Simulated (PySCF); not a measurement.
Bonds broken one at a time in the series NC-X. Gas-phase values, no solvent. Strings in code marks are SMILES.

A: radical fragment (`[CH2]C#N`)
B: radical fragment (`[OH]`)
C: radical fragment (`[SH]`)
D: radical fragment (`[CH3]`)
E: whole molecule (`CSC#N`)
F: radical fragment (`[C]#C`)

Question: Rank these by dipole moment (lowest first), as PySCF with PBE-D3(BJ)/def2-TZVP gives it.

Answer: D (0.00 D), C (0.87 D), F (0.97 D), B (1.73 D), A (3.39 D), E (4.24 D)
